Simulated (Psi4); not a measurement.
# CCSD(T)/def2-TZVPP run of CF2 (SMILES F[C]F)

Aim: the energy change on altering one bond length of CF2 at CCSD(T)/def2-TZVPP, from 2 runs. 

The calculation is run with Psi4 1.11.

## 1. The system as given

The species is CF2 (3 atoms), meant as a singlet with charge 0. As SMILES, `F[C]F`. Geometry: relaxed at PBE0-D4/def2-TZVP.

Bond lengths: F1–C2 1.296 Å, C2–F3 1.296 Å. Angles: F1–C2–F3 104.7°.

## 2. A single-point energy at CCSD(T)/def2-TZVPP

Contents of run.py:

```python
import numpy as np
from ase.calculators.psi4 import Psi4
from ase import Atoms

mol = Atoms(['F', 'C', 'F'], positions=[
    [0.316310, 0.971410, 0.281600],
    [0.382340, -0.318520, 0.175150],
    [-0.698640, -0.652890, -0.456750],
])
calc = Psi4(atoms=mol, method='ccsd(t)', basis='def2-TZVPP', memory='2200MB', num_threads=1, charge=0, multiplicity=1, label='cf2')
calc.psi4.set_options({'puream': True, 'e_convergence': 1e-09, 'd_convergence': 1e-08, 'scf_type': 'pk', 'num_frozen_docc': 3})
mol.calc = calc

print(f'energy: {mol.get_potential_energy():.6f} eV')
```

Started as:

```bash
python run.py
```

cf2.dat:

```text
[...]
  Running in c1 symmetry.
[...]
  Nuclear repulsion =   64.979424921358827
[...]
  Multiplicity = 1
[...]
  Nalpha       = 12
  Nbeta        = 12
[...]
    Number of basis functions: 93
[...]
   @RHF iter   1:  -236.72626588299693   -6.19319e-01   3.69464e-03 ADIIS/DIIS
[...]
   @RHF iter  10:  -236.76846817632509   -1.60583e-11   7.18114e-09 DIIS
[...]
    Orbital Energies [Eh]
    ---------------------
    Doubly Occupied:
       1A    -26.377889     2A    -26.377859     3A    -11.457234
       4A     -1.753842     5A     -1.670140     6A     -0.965306
       7A     -0.829534     8A     -0.802996     9A     -0.782551
      10A     -0.702255    11A     -0.688396    12A     -0.476683
[...]
  @RHF Final Energy:  -236.76846817632509
   => Energetics <=
    Nuclear Repulsion Energy =             64.9794249213588273
    One-Electron Energy =                -457.7264139674249463
    Two-Electron Energy =                 155.9785208697410326
    Total Energy =                       -236.7684681763250865
[...]
 Multipole Moments:
 ------------------------------------------------------------------------------------
     Multipole            Electronic (a.u.)      Nuclear  (a.u.)        Total (a.u.)
 ------------------------------------------------------------------------------------
 L = 1.  Multiply by 2.5417464519 to convert [e a0] to [Debye]
 Dipole X            :         -0.3641598            0.2597054           -0.1044543
 Dipole Y            :          0.3033855           -0.2163574            0.0870281
 Dipole Z            :         -0.1668221            0.1189721           -0.0478500
 Magnitude           :                                                    0.1441327
[...]
      * MP2 total energy                      = -237.397518002066221
[...]
      * CCSD total energy                     = -237.406503210567308
[...]
      * CCSD(T) total energy                  = -237.428700969461630
```

The script printed:

```text
energy: -6460.764035 eV
```

Run time: 3.5 min. Hardware: 1 thread of Intel Xeon at 2.50GHz (Skylake/Cascade Lake), shared host; peak memory 0.86 GiB.

## 3. The distorted shape

Contents of cf2.py:

```python
import psi4

psi4.set_memory('2200 MB')
psi4.set_num_threads(1)
psi4.core.set_output_file('output.dat', False)

mol = psi4.geometry("""
0 1
F
C 1 1.295998
F 2 1.944 1 104.73482
symmetry c1
no_reorient
no_com
""")

options = {'basis': 'def2-TZVPP', 'puream': True, 'e_convergence': 1e-09, 'd_convergence': 1e-08, 'scf_type': 'pk', 'num_frozen_docc': 3}
psi4.set_options(options)

e = psi4.energy('ccsd(t)', molecule=mol)
print('E =', round(e, 9))
```

Started as:

```bash
python cf2.py
```

output.dat:

```text
[...]
  Running in c1 symmetry.
[...]
  Nuclear repulsion =   53.258364586071615
[...]
  Multiplicity = 1
[...]
  Nalpha       = 12
  Nbeta        = 12
[...]
    Number of basis functions: 93
[...]
   @RHF iter   1:  -236.50703422581955   -1.07445e+00   5.96887e-03 DIIS/ADIIS
[...]
   @RHF iter  14:  -236.64593757904413   -2.67164e-12   2.92957e-09 DIIS
[...]
    Orbital Energies [Eh]
    ---------------------
    Doubly Occupied:
       1A    -26.482911     2A    -26.214026     3A    -11.581043
       4A     -1.800365     5A     -1.447368     6A     -1.009645
       7A     -0.839536     8A     -0.826736     9A     -0.691753
      10A     -0.551901    11A     -0.549813    12A     -0.495395
[...]
  @RHF Final Energy:  -236.64593757904413
   => Energetics <=
    Nuclear Repulsion Energy =             53.2583645860716146
    One-Electron Energy =                -434.8276208055449388
    Two-Electron Energy =                 144.9233186404292155
    Total Energy =                       -236.6459375790441300
[...]
 Multipole Moments:
 ------------------------------------------------------------------------------------
     Multipole            Electronic (a.u.)      Nuclear  (a.u.)        Total (a.u.)
 ------------------------------------------------------------------------------------
 L = 1.  Multiply by 2.5417464519 to convert [e a0] to [Debye]
 Dipole X            :         -1.1559120           -0.4256841           -1.5815961
 Dipole Y            :          0.9102019           -0.1814865            0.7287154
 Dipole Z            :          0.0000000            0.0000000            0.0000000
 Magnitude           :                                                    1.7413995
[...]
      * MP2 total energy                      = -237.301251462611305
[...]
      * CCSD total energy                     = -237.305064917755317
[...]
      * CCSD(T) total energy                  = -237.335709925432042
```

On the terminal:

```text
E = -237.335709925
```

It took 4.2 min on 1 thread of Intel Xeon at 2.50GHz (Skylake/Cascade Lake), shared host; peak memory 0.85 GiB.

## 4. What came out

Level: CCSD(T)/def2-TZVPP, 3 core orbitals frozen.

| quantity | value |
| --- | --- |
| first shape: total energy | -237.42870 Eh |
| first shape: HOMO energy (Hartree–Fock orbitals) | -12.97 eV |
| first shape: LUMO energy (Hartree–Fock orbitals) | 2.31 eV |
| first shape: HOMO–LUMO gap (Hartree–Fock orbitals) | 15.28 eV |
| first shape: correlation energy (3 core orbitals frozen) | -660.2 mEh |
| first shape: (T) correction | -22.20 mEh |
| first shape: T1 diagnostic | 0.017 |
| distorted shape: total energy | -237.33571 Eh |
| distorted shape: HOMO energy (Hartree–Fock orbitals) | -13.48 eV |
| distorted shape: LUMO energy (Hartree–Fock orbitals) | -0.28 eV |
| distorted shape: HOMO–LUMO gap (Hartree–Fock orbitals) | 13.20 eV |
| distorted shape: correlation energy (3 core orbitals frozen) | -689.8 mEh |
| distorted shape: (T) correction | -30.65 mEh |
| distorted shape: T1 diagnostic | 0.029 |
| energy change with the C2–F3 bond stretched from 1.296 to 1.944 Å | 2.530 eV |

In words: With the C2–F3 bond stretched from 1.296 to 1.944 Å the energy rises by 2.53 eV (58 kcal/mol). The first shape isn't relaxed at this level, so the change isn't measured from a minimum. The triples (first shape) make up 3.4 % of the correlation energy. The T1 diagnostic (distorted shape) of 0.029 is above the customary mark for such species, so a single reference may not serve. The triples (distorted shape) make up 4.4 % of the correlation energy.
